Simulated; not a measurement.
Input (B3LYP-D3(BJ)/def2-TZVP):

Input:
```yaml
crystal:
  periodic: [false, false, false]
  atoms:
    - {symbol: F, position_ang: [0.46218572, -0.03489892, 0.02334231]}
    - {symbol: H, position_ang: [-0.49647637, 0.02577624, -0.00028972]}
basis:
  gaussian:
    orbitals: def2-TZVP
hamiltonian:
  xc: b3lyp
  dispersion: d3bj
magnetization: {spin_polarized: true, initial_magnetization: 2}
relax: {f_tol: 0.002, max_steps: 150}
```

End of the output:

```
the calculation of the forces begins
reference -2728.54779525 eV, -100.2722819994 hartree; 6, 4 occupied and 31, 33 virtual orbitals, 200 factors
relax step   8: F+E_penalty+E_count = -2728.55240224 eV  Δ(F+E_penalty+E_count) = -1.137e-4 eV  max|allowed force component| = 1.353e-3 eV/Å  Δτ_max = 0.0238 Å  (32 SCF iters, accepted)
these checks for a lower state are left out or cut short: starts, cluster_reference, orbital_swaps, neighbouring_geometries, increment
integrals: 0.00 GiB planned
200 factors; their error is unknown
mean field: 0.07 GiB planned
mean field -2728.54782482 eV, -100.2722830859 hartree, gradient 9.5e-6 eV, S^2 2.001594; 0 other end points of the search recorded, 0 dependent functions left out
the calculation of the forces begins
reference -2728.54796456 eV, -100.2722882213 hartree; 6, 4 occupied and 31, 33 virtual orbitals, 200 factors
relax step   9: F+E_penalty+E_count = -2728.55242625 eV  Δ(F+E_penalty+E_count) = -2.401e-5 eV  max|allowed force component| = 2.736e-4 eV/Å  Δτ_max = 0.0150 Å  (29 SCF iters, accepted)
these checks for a lower state are left out or cut short: starts, cluster_reference, orbital_swaps, neighbouring_geometries, increment
integrals: 0.00 GiB planned
200 factors; their error is unknown
mean field: 0.07 GiB planned
mean field evaluation 96: about -2728.5479 eV, gradient 7.0e-6 eV
mean field -2728.54786271 eV, -100.2722844784 hartree, gradient 8.6e-6 eV, S^2 2.001593; 0 other end points of the search recorded, 0 dependent functions left out
the calculation of the forces begins
reference -2728.54800244 eV, -100.2722896135 hartree; 6, 4 occupied and 31, 33 virtual orbitals, 200 factors
relax step  10: F+E_penalty+E_count = -2728.55242741 eV  Δ(F+E_penalty+E_count) = -1.160e-6 eV  max|allowed force component| = 3.210e-5 eV/Å  Δτ_max = 0.0038 Å  (26 SCF iters, accepted)
integrals: 0.00 GiB planned
200 factors; their error is unknown
mean field: 0.07 GiB planned
mean field -2728.54786271 eV, -100.2722844784 hartree, gradient 8.6e-6 eV, S^2 2.001593; 2 other end points of the search recorded, 0 dependent functions left out
the calculation of the forces begins
reference -2728.54800244 eV, -100.2722896135 hartree; 6, 4 occupied and 31, 33 virtual orbitals, 200 factors
Total energy: -2728.55256714 eV, -100.2724573630 hartree
Atom 0 at     1.523403    -0.102065     0.049502 Å, force     0.000032    -0.000002     0.000001 eV/Å
Atom 1 at    -1.557694     0.092942    -0.026450 Å, force    -0.000032     0.000002    -0.000001 eV/Å
Dipole moment:     0.003952    -0.000250     0.000097 e Å
```
